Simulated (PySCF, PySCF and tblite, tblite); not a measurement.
**C₅H₁₀O: conformers and averaged spectra**

Aim: find the conformers of C₅H₁₀O (`CC(=O)C(C)C`), weigh them, and average their properties.

Programs: PySCF 2.14.0 with density-fitted response routines of our own, and tblite 0.8.0. All values are computed, except where a source is named. Atoms count from 0 throughout.

## Step 1: The starting structure

16 atoms, charge 0, multiplicity 1; geometry from: MMFF94s geometry.

Bonds of the start (Å): C0–C1 1.52, C0–H6 1.10, C0–H7 1.08, C0–H8 1.09, C1–C3 1.52, C1–O2 1.24, C3–C4 1.53, C3–C5 1.53, C3–H9 1.08, C4–H10 1.09, C4–H11 1.10, C4–H12 1.09, C5–H13 1.09, C5–H14 1.09, C5–H15 1.10.

## Step 2: GFN2-xTB relaxation, conformer 1

What the job is given:

```
{"job": {"xc": "GFN2-xTB", "basis": "xTB", "kind": "relax"}, "charge": 0, "multiplicity": 1}
C      2.140100    -0.271700    -0.220200
C      0.912100     0.319300     0.448200
O      1.017100     0.839300     1.569600
C     -0.413600     0.192500    -0.287900
C     -0.973500    -1.222700    -0.090900
C     -1.416300     1.232700     0.202000
H      2.224100     0.144100    -1.232000
H      2.055100    -1.352300    -0.255100
H      3.034400    -0.005200     0.346500
H     -0.226100     0.368200    -1.338900
H     -1.129900    -1.454900     0.959600
H     -1.934900    -1.333000    -0.614200
H     -0.292700    -1.972400    -0.492200
H     -1.660900     1.088500     1.258000
H     -2.341600     1.193100    -0.374100
H     -1.000900     2.243500     0.110300
```

Command:

```
OMP_NUM_THREADS=1 python ens_run.py task.json out
```

This one command runs the whole study; its stages follow in the order run.

The program printed:

```text
step      E/eV     max force
  0    -540.39869    2.560
  1    -540.41190    3.143
  2    -540.46553    0.321
  3    -540.46868    0.152
  4    -540.47405    0.263
  5    -540.47603    0.216
  6    -540.47792    0.107
  7    -540.47888    0.088
  8    -540.47973    0.089
  9    -540.48037    0.078
 10    -540.48104    0.088
 11    -540.48163    0.091
 12    -540.48205    0.061
 13    -540.48229    0.040
 14    -540.48245    0.039
 15    -540.48245    0.039
 16    -540.48252    0.030
 17    -540.48267    0.053
 18    -540.48273    0.038
 19    -540.48279    0.043
 20    -540.48291    0.034
 21    -540.48296    0.018
 22    -540.48304    0.025
 23    -540.48314    0.046
 24    -540.48327    0.052
 25    -540.48341    0.036
 26    -540.48354    0.033
 27    -540.48368    0.035
 28    -540.48385    0.054
 29    -540.48402    0.048
 30    -540.48414    0.024
 31    -540.48419    0.014
 32    -540.48423    0.015
 33    -540.48427    0.018
 34    -540.48432    0.021
 35    -540.48440    0.024
 36    -540.48448    0.029
 37    -540.48458    0.033
 38    -540.48474    0.037
 39    -540.48497    0.048
 40    -540.48526    0.049
 41    -540.48551    0.036
 42    -540.48570    0.031
 43    -540.48584    0.030
 44    -540.48596    0.030
 45    -540.48608    0.025
 46    -540.48616    0.020
 47    -540.48623    0.025
 48    -540.48630    0.023
 49    -540.48636    0.025
 50    -540.48642    0.023
 51    -540.48649    0.020
 52    -540.48657    0.026
 53    -540.48668    0.037
 54    -540.48681    0.033
 55    -540.48696    0.030
 56    -540.48713    0.039
 57    -540.48735    0.045
 58    -540.48761    0.048
 59    -540.48787    0.045
 60    -540.48814    0.042
 61    -540.48842    0.060
 62    -540.48864    0.079
 63    -540.48911    0.055
 64    -540.48963    0.054
 65    -540.48996    0.041
 66    -540.49047    0.058
 67    -540.49113    0.070
 68    -540.49157    0.099
 69    -540.49248    0.059
 70    -540.49299    0.047
 71    -540.49375    0.065
 72    -540.49409    0.054
 73    -540.49446    0.054
 74    -540.49478    0.052
 75    -540.49502    0.048
 76    -540.49532    0.050
 77    -540.49566    0.051
 78    -540.49596    0.041
 79    -540.49610    0.024
 80    -540.49616    0.031
 81    -540.49621    0.019
 82    -540.49628    0.016
 83    -540.49632    0.017
 84    -540.49636    0.015
 85    -540.49639    0.014
 86    -540.49641    0.019
 87    -540.49642    0.009
 88    -540.49644    0.008
 89    -540.49645    0.008
 90    -540.49646    0.006
 91    -540.49646    0.005
 92    -540.49647    0.005
 93    -540.49647    0.005
 94    -540.49648    0.006
 95    -540.49649    0.006
 96    -540.49649    0.007
 97    -540.49650    0.009
 98    -540.49652    0.010
 99    -540.49654    0.014
100    -540.49658    0.016
101    -540.49664    0.014
102    -540.49668    0.013
103    -540.49672    0.011
104    -540.49674    0.011
105    -540.49677    0.012
106    -540.49679    0.012
107    -540.49680    0.010
108    -540.49681    0.007
109    -540.49682    0.006
110    -540.49682    0.006
111    -540.49683    0.006
112    -540.49683    0.006
113    -540.49684    0.007
114    -540.49685    0.007
115    -540.49686    0.007
116    -540.49687    0.007
117    -540.49688    0.006
118    -540.49688    0.004
119    -540.49689    0.004
```

Relaxing gained 0.098 eV and moved the atoms by 0.26 Å on average (rms).

**GFN2-xTB relaxation, conformer 2**

What the job is given:

```
{"job": {"xc": "GFN2-xTB", "basis": "xTB", "kind": "relax"}, "charge": 0, "multiplicity": 1}
C      1.819700    -0.316200     0.471000
C      0.952300    -0.132800    -0.768400
O      1.479200    -0.109800    -1.876000
C     -0.549500     0.032700    -0.596300
C     -1.144100    -1.062000     0.308900
C     -0.881700     1.419200    -0.071300
H      1.622000    -1.287900     0.916600
H      1.612500     0.486200     1.196400
H      2.872200    -0.260600     0.192900
H     -0.994600    -0.084400    -1.582500
H     -2.239800    -1.009800     0.293700
H     -0.852600    -2.058800    -0.046700
H     -0.815500    -0.959500     1.350300
H     -0.415300     2.188000    -0.703600
H     -0.510700     1.577900     0.953400
H     -1.961700     1.587000    -0.049700
```

The program printed:

```text
step      E/eV     max force
  0    -540.42705    1.540
  1    -540.44901    1.904
  2    -540.47114    0.202
  3    -540.47386    0.160
  4    -540.47837    0.103
  5    -540.47970    0.104
  6    -540.48115    0.067
  7    -540.48170    0.052
  8    -540.48219    0.067
  9    -540.48258    0.060
 10    -540.48311    0.053
 11    -540.48369    0.053
 12    -540.48424    0.058
 13    -540.48466    0.050
 14    -540.48502    0.043
 15    -540.48540    0.045
 16    -540.48574    0.041
 17    -540.48593    0.026
 18    -540.48593    0.026
 19    -540.48598    0.019
 20    -540.48604    0.019
 21    -540.48607    0.029
 22    -540.48611    0.020
 23    -540.48615    0.014
 24    -540.48617    0.012
 25    -540.48621    0.014
 26    -540.48625    0.018
 27    -540.48629    0.016
 28    -540.48633    0.015
 29    -540.48637    0.020
 30    -540.48643    0.019
 31    -540.48650    0.017
 32    -540.48656    0.018
 33    -540.48662    0.017
 34    -540.48668    0.022
 35    -540.48675    0.022
 36    -540.48682    0.025
 37    -540.48691    0.026
 38    -540.48700    0.022
 39    -540.48708    0.026
 40    -540.48717    0.024
 41    -540.48725    0.023
 42    -540.48734    0.027
 43    -540.48745    0.025
 44    -540.48758    0.031
 45    -540.48774    0.039
 46    -540.48793    0.036
 47    -540.48810    0.031
 48    -540.48823    0.031
 49    -540.48837    0.033
 50    -540.48851    0.041
 51    -540.48864    0.043
 52    -540.48878    0.030
 53    -540.48896    0.033
 54    -540.48903    0.026
 55    -540.48909    0.017
 56    -540.48912    0.013
 57    -540.48915    0.013
 58    -540.48917    0.011
 59    -540.48919    0.009
 60    -540.48920    0.009
 61    -540.48922    0.016
 62    -540.48925    0.019
 63    -540.48928    0.014
 64    -540.48929    0.008
 65    -540.48930    0.007
 66    -540.48931    0.012
 67    -540.48933    0.017
 68    -540.48935    0.012
 69    -540.48937    0.009
 70    -540.48937    0.008
 71    -540.48938    0.007
 72    -540.48939    0.008
 73    -540.48940    0.007
 74    -540.48941    0.008
 75    -540.48942    0.010
 76    -540.48944    0.010
 77    -540.48946    0.012
 78    -540.48948    0.014
 79    -540.48951    0.012
 80    -540.48953    0.011
 81    -540.48955    0.014
 82    -540.48958    0.014
 83    -540.48960    0.013
 84    -540.48962    0.012
 85    -540.48964    0.010
 86    -540.48966    0.014
 87    -540.48967    0.014
 88    -540.48968    0.011
 89    -540.48968    0.003
```

The energy fell by 0.063 eV, and the atoms moved 0.11 Å (root mean square).

## Step 3: DFT optimisation, start 1: PBE0-D3(BJ)/def2-SVP

What the job is given:

```
{"job": {"kind": "geom", "xc": "PBE0", "basis": "def2-SVP", "d3": "d3bj", "grid": 1, "maxiter": 40}, "charge": 0, "multiplicity": 1}
C      2.130865    -0.173106    -0.255596
C      0.895712     0.236289     0.506735
O      0.929748     0.597377     1.654696
C     -0.402289     0.133990    -0.283647
C     -1.006932    -1.244518     0.007615
C     -1.369496     1.240823     0.127379
H      2.358058     0.598245    -0.990021
H      1.959061    -1.105291    -0.787933
H      2.975781    -0.278466     0.419661
H     -0.182024     0.207931    -1.353006
H     -1.195481    -1.347859     1.073726
H     -1.948406    -1.358625    -0.524813
H     -0.335093    -2.041478    -0.304100
H     -1.528610     1.208835     1.202225
H     -2.325538     1.117953    -0.375970
H     -0.962954     2.216844    -0.128359
```

The program printed:

```text
step      E/eV     max force
  0     -7381.65542   0.8527
  1     -7381.69739   0.3765
  2     -7381.69505   0.3782
  3     -7381.69782   0.0550
  4     -7381.69869   0.0483
  5     -7381.69899   0.0970
  6     -7381.69916   0.0385
  7     -7381.69959   0.0127
```

Run time: 76 s. Hardware: 1 thread of Arm Neoverse N1, shared host; peak memory 0.56 GiB.

Gain 0.044 eV; displacement 0.08 Å root mean square.

## Step 4: DFT optimisation, start 2: PBE0-D3(BJ)/def2-SVP

What the job is given:

```
{"job": {"kind": "geom", "xc": "PBE0", "basis": "def2-SVP", "d3": "d3bj", "grid": 1, "maxiter": 40}, "charge": 0, "multiplicity": 1}
C      1.779959    -0.350629     0.465787
C      0.965280    -0.102349    -0.776951
O      1.474098     0.020589    -1.863025
C     -0.541230     0.010656    -0.594945
C     -1.117780    -1.038714     0.351559
C     -0.863430     1.427407    -0.106528
H      1.665868    -1.392399     0.759656
H      1.442366     0.275546     1.286579
H      2.830034    -0.159528     0.260212
H     -0.986496    -0.116266    -1.587646
H     -2.203232    -0.966561     0.358516
H     -0.846587    -2.040969     0.027339
H     -0.763714    -0.890432     1.368450
H     -0.441180     2.167580    -0.782278
H     -0.460420     1.596290     0.889741
H     -1.941133     1.568724    -0.067876
```

The program printed:

```text
step      E/eV     max force
  0     -7381.61346   0.6342
  1     -7381.65235   0.1267
  2     -7381.65290   0.0127
```

Run time: 29 s. Hardware: 1 thread of Arm Neoverse N1, shared host; peak memory 0.56 GiB.

Relaxing gained 0.039 eV and moved the atoms by 0.03 Å on average (rms).

## Step 5: Shieldings, conformer 1: PBE0/pcSseg-1 in chloroform

What the job is given:

```
{"job": {"xc": "PBE0", "basis": "pcSseg-1", "solvent": "chloroform", "kind": "nmr", "pop": true}, "charge": 0, "multiplicity": 1}
C      2.133569    -0.226014    -0.237033
C      0.906093     0.292118     0.471098
O      0.965415     0.775271     1.576504
C     -0.418971     0.164513    -0.273285
C     -0.978322    -1.241038    -0.027799
C     -1.398536     1.241738     0.163530
H      2.406262     0.484403    -1.035577
H      1.945907    -1.195296    -0.723163
H      2.969767    -0.306952     0.468532
H     -0.207385     0.262832    -1.353296
H     -1.187016    -1.387176     1.043566
H     -1.920130    -1.381243    -0.579514
H     -0.281981    -2.030749    -0.349036
H     -1.557574     1.189557     1.250273
H     -2.367861     1.118702    -0.342318
H     -1.016834     2.248277    -0.063891
```

The program printed:

```text
coarse grid: 12720 points
cycle   1  E = -271.2611332167  dE =  5.314e-01  |g| = 7.830e-01  |ddm| = 3.309e+00
cycle   2  E = -270.9961238913  dE =  2.650e-01  |g| = 1.428e+00  |ddm| = 1.901e+00
cycle   3  E = -271.3790700573  dE = -3.829e-01  |g| = 1.628e-01  |ddm| = 1.414e+00
cycle   4  E = -271.3851438355  dE = -6.074e-03  |g| = 4.254e-02  |ddm| = 1.503e-01
cycle   5  E = -271.3855483862  dE = -4.046e-04  |g| = 8.590e-03  |ddm| = 3.828e-02
cycle   6  E = -271.3855639045  dE = -1.552e-05  |g| = 2.896e-03  |ddm| = 8.240e-03
cycle   7  E = -271.3855656824  dE = -1.778e-06  |g| = 5.989e-04  |ddm| = 2.942e-03
final grid: 120968 points
cycle   8  E = -271.4328848817  dE = -2.054e-05  |g| = 1.282e-02  |ddm| = 2.777e-02
cycle   9  E = -271.4328177802  dE =  6.710e-05  |g| = 2.283e-02  |ddm| = 2.542e-02
cycle  10  E = -271.4329180184  dE = -1.002e-04  |g| = 2.345e-03  |ddm| = 1.708e-02
cycle  11  E = -271.4329191692  dE = -1.151e-06  |g| = 1.303e-04  |ddm| = 1.646e-03
cycle  12  E = -271.4329191720  dE = -2.842e-09  |g| = 7.829e-05  |ddm| = 2.160e-04
cycle  13  E = -271.4329191735  dE = -1.465e-09  |g| = 1.315e-05  |ddm| = 7.468e-05
cycle  14  E = -271.4329191735  dE = -4.104e-11  |g| = 3.055e-06  |ddm| = 1.257e-05
converged SCF energy = -271.4329191735

GIAO shielding tensors (ppm)
atom      isotropic    diamagn.    paramagn.     s11        s22        s33       span
  0 C      153.955     251.802     -97.847    130.472    141.724    189.667     59.195
  1 C      -36.819     250.716    -287.535   -119.085    -90.635     99.263    218.348
  2 O     -293.013     402.712    -695.725   -849.788   -392.070    362.818   1212.605
  3 C      142.190     250.609    -108.419    124.758    135.984    165.829     41.071
  4 C      162.902     248.074     -85.173    148.424    154.766    185.514     37.090
  5 C      166.975     246.780     -79.804    155.745    160.733    184.448     28.704
  6 H       29.062      29.000       0.062     25.956     27.880     33.349      7.393
  7 H       28.480      30.234      -1.755     24.810     29.596     31.034      6.224
  8 H       29.482      28.621       0.861     26.064     27.541     34.842      8.778
  9 H       28.794      33.617      -4.823     24.960     28.535     32.889      7.929
 10 H       30.542      30.669      -0.127     26.927     28.831     35.867      8.941
 11 H       30.066      30.030       0.036     26.258     27.757     36.183      9.926
 12 H       29.869      30.573      -0.704     25.362     28.633     35.613     10.250
 13 H       29.936      30.585      -0.648     26.441     28.193     35.175      8.734
 14 H       30.551      29.669       0.883     26.332     28.643     36.679     10.347
 15 H       30.418      29.893       0.525     26.161     27.766     37.325     11.164
```

It took 24 s on 1 thread of Arm Neoverse N1, shared host; peak memory 0.89 GiB.

Key values: HOMO -7.19 eV, LUMO -0.31 eV; dipole 3.53 D.

## Step 6: Single-point energy, conformer 1: PBE0/def2-TZVP in chloroform

The job, as its differences from that of step 5:

```diff
@@ -1,2 +1,2 @@
-{"job": {"xc": "PBE0", "basis": "pcSseg-1", "solvent": "chloroform", "kind": "nmr", "pop": true}, "charge": 0, "multiplicity": 1}
+{"job": {"xc": "PBE0", "basis": "def2-TZVP", "solvent": "chloroform", "kind": "sp"}, "charge": 0, "multiplicity": 1}
 C      2.133569    -0.226014    -0.237033
```

The program printed:

```text
coarse grid: 12720 points
cycle   1  E = -271.4466478571  dE =  5.210e-01  |g| = 8.032e-01  |ddm| = 2.772e+00
cycle   2  E = -271.1592150359  dE =  2.874e-01  |g| = 1.483e+00  |ddm| = 3.580e+00
cycle   3  E = -271.5689668026  dE = -4.098e-01  |g| = 1.742e-01  |ddm| = 2.961e+00
cycle   4  E = -271.5756906630  dE = -6.724e-03  |g| = 4.835e-02  |ddm| = 1.446e-01
cycle   5  E = -271.5762102413  dE = -5.196e-04  |g| = 9.145e-03  |ddm| = 3.781e-02
cycle   6  E = -271.5762275158  dE = -1.727e-05  |g| = 3.186e-03  |ddm| = 7.626e-03
cycle   7  E = -271.5762297101  dE = -2.194e-06  |g| = 6.238e-04  |ddm| = 4.091e-03
final grid: 120968 points
cycle   8  E = -271.5644518950  dE = -6.719e-05  |g| = 1.196e-02  |ddm| = 8.292e-02
cycle   9  E = -271.5643976332  dE =  5.426e-05  |g| = 2.076e-02  |ddm| = 2.106e-02
cycle  10  E = -271.5644799404  dE = -8.231e-05  |g| = 2.532e-03  |ddm| = 1.612e-02
cycle  11  E = -271.5644811896  dE = -1.249e-06  |g| = 2.211e-04  |ddm| = 2.373e-03
cycle  12  E = -271.5644812002  dE = -1.060e-08  |g| = 9.093e-05  |ddm| = 3.063e-04
cycle  13  E = -271.5644812021  dE = -1.909e-09  |g| = 2.177e-05  |ddm| = 9.209e-05
cycle  14  E = -271.5644812022  dE = -1.108e-10  |g| = 3.395e-06  |ddm| = 2.002e-05
converged SCF energy = -271.5644812022
```

Wall time 25 s (1 thread of Arm Neoverse N1, shared host); peak memory 0.94 GiB.

Key values: HOMO -7.17 eV, LUMO -0.33 eV; dipole 3.59 D.

## Step 7: Shieldings, conformer 2: PBE0/pcSseg-1 in chloroform

What the job is given:

```
{"job": {"xc": "PBE0", "basis": "pcSseg-1", "solvent": "chloroform", "kind": "nmr", "pop": false}, "charge": 0, "multiplicity": 1}
C      1.808260    -0.345304     0.464297
C      0.965901    -0.110607    -0.767130
O      1.467345    -0.008877    -1.861403
C     -0.542381     0.017313    -0.584611
C     -1.133216    -1.043315     0.337530
C     -0.875671     1.432322    -0.107658
H      1.690107    -1.389540     0.796462
H      1.496872     0.295066     1.303678
H      2.863644    -0.168119     0.221733
H     -0.951398    -0.108564    -1.599844
H     -2.230995    -0.963750     0.355182
H     -0.878907    -2.061843     0.005980
H     -0.781057    -0.924573     1.374604
H     -0.458435     2.190823    -0.786166
H     -0.481280     1.622291     0.903841
H     -1.966386     1.575622    -0.067905
```

The program printed:

```text
coarse grid: 12720 points
cycle   1  E = -271.2603106854  dE =  5.274e-01  |g| = 7.814e-01  |ddm| = 3.305e+00
cycle   2  E = -271.0025480651  dE =  2.578e-01  |g| = 1.417e+00  |ddm| = 1.915e+00
cycle   3  E = -271.3768489172  dE = -3.743e-01  |g| = 1.654e-01  |ddm| = 1.422e+00
cycle   4  E = -271.3831268825  dE = -6.278e-03  |g| = 4.341e-02  |ddm| = 1.541e-01
cycle   5  E = -271.3835510085  dE = -4.241e-04  |g| = 8.451e-03  |ddm| = 4.022e-02
cycle   6  E = -271.3835660539  dE = -1.505e-05  |g| = 2.822e-03  |ddm| = 8.180e-03
cycle   7  E = -271.3835676920  dE = -1.638e-06  |g| = 6.025e-04  |ddm| = 2.923e-03
final grid: 120968 points
cycle   8  E = -271.4314423314  dE = -2.667e-05  |g| = 1.232e-02  |ddm| = 2.849e-02
cycle   9  E = -271.4313781476  dE =  6.418e-05  |g| = 2.213e-02  |ddm| = 2.474e-02
cycle  10  E = -271.4314732452  dE = -9.510e-05  |g| = 2.225e-03  |ddm| = 1.672e-02
cycle  11  E = -271.4314742614  dE = -1.016e-06  |g| = 1.583e-04  |ddm| = 1.566e-03
cycle  12  E = -271.4314742665  dE = -5.076e-09  |g| = 6.876e-05  |ddm| = 2.455e-04
cycle  13  E = -271.4314742675  dE = -1.050e-09  |g| = 1.804e-05  |ddm| = 7.159e-05
cycle  14  E = -271.4314742676  dE = -7.617e-11  |g| = 2.909e-06  |ddm| = 1.717e-05
converged SCF energy = -271.4314742676

GIAO shielding tensors (ppm)
atom      isotropic    diamagn.    paramagn.     s11        s22        s33       span
  0 C      159.030     252.602     -93.573    141.671    148.504    186.914     45.243
  1 C      -37.530     250.429    -287.959   -116.390    -93.302     97.101    213.491
  2 O     -313.522     400.772    -714.293   -855.700   -386.050    301.185   1156.885
  3 C      137.192     249.545    -112.352    120.457    124.217    166.903     46.446
  4 C      165.087     248.640     -83.553    153.204    158.503    183.553     30.348
  5 C      163.167     247.915     -84.748    148.566    154.915    186.020     37.454
  6 H       29.056      29.569      -0.513     24.872     29.271     33.025      8.153
  7 H       28.714      30.780      -2.067     24.844     29.974     31.323      6.479
  8 H       29.639      28.777       0.862     26.295     27.657     34.965      8.670
  9 H       29.188      32.743      -3.554     26.220     27.845     33.500      7.280
 10 H       30.122      29.683       0.439     26.197     27.741     36.428     10.232
 11 H       30.070      30.273      -0.203     26.436     27.152     36.623     10.187
 12 H       30.137      31.159      -1.022     27.103     29.021     34.288      7.184
 13 H       30.120      29.828       0.292     25.861     27.812     36.687     10.826
 14 H       30.217      30.574      -0.356     26.590     29.400     34.662      8.072
 15 H       30.038      29.525       0.513     26.449     27.421     36.245      9.796
```

It took 22 s on 1 thread of Arm Neoverse N1, shared host; peak memory 0.95 GiB.

This run: HOMO -7.14 eV, LUMO -0.31 eV; dipole 3.65 D.

## Step 8: Single-point energy, conformer 2: PBE0/def2-TZVP in chloroform

The job, as its differences from that of step 7:

```diff
@@ -1,2 +1,2 @@
-{"job": {"xc": "PBE0", "basis": "pcSseg-1", "solvent": "chloroform", "kind": "nmr", "pop": false}, "charge": 0, "multiplicity": 1}
+{"job": {"xc": "PBE0", "basis": "def2-TZVP", "solvent": "chloroform", "kind": "sp"}, "charge": 0, "multiplicity": 1}
 C      1.808260    -0.345304     0.464297
```

The program printed:

```text
coarse grid: 12720 points
cycle   1  E = -271.4465421880  dE =  5.164e-01  |g| = 8.008e-01  |ddm| = 2.781e+00
cycle   2  E = -271.1669328203  dE =  2.796e-01  |g| = 1.471e+00  |ddm| = 4.945e+00
cycle   3  E = -271.5671488813  dE = -4.002e-01  |g| = 1.770e-01  |ddm| = 4.154e+00
cycle   4  E = -271.5741030852  dE = -6.954e-03  |g| = 4.928e-02  |ddm| = 1.554e-01
cycle   5  E = -271.5746511989  dE = -5.481e-04  |g| = 8.684e-03  |ddm| = 4.803e-02
cycle   6  E = -271.5746665528  dE = -1.535e-05  |g| = 3.070e-03  |ddm| = 7.847e-03
cycle   7  E = -271.5746685475  dE = -1.995e-06  |g| = 6.443e-04  |ddm| = 5.727e-03
final grid: 120968 points
cycle   8  E = -271.5633841489  dE = -7.732e-05  |g| = 1.171e-02  |ddm| = 8.769e-02
cycle   9  E = -271.5633303412  dE =  5.381e-05  |g| = 2.048e-02  |ddm| = 2.527e-02
cycle  10  E = -271.5634112575  dE = -8.092e-05  |g| = 2.465e-03  |ddm| = 1.978e-02
cycle  11  E = -271.5634124114  dE = -1.154e-06  |g| = 2.770e-04  |ddm| = 3.110e-03
cycle  12  E = -271.5634124292  dE = -1.779e-08  |g| = 8.798e-05  |ddm| = 4.640e-04
cycle  13  E = -271.5634124309  dE = -1.691e-09  |g| = 2.559e-05  |ddm| = 1.194e-04
cycle  14  E = -271.5634124311  dE = -1.515e-10  |g| = 4.401e-06  |ddm| = 2.911e-05
converged SCF energy = -271.5634124311
```

Wall time 25 s (1 thread of Arm Neoverse N1, shared host); peak memory 0.94 GiB.

In short: HOMO -7.14 eV, LUMO -0.34 eV; dipole 3.68 D.

[end of part 1 of 3]
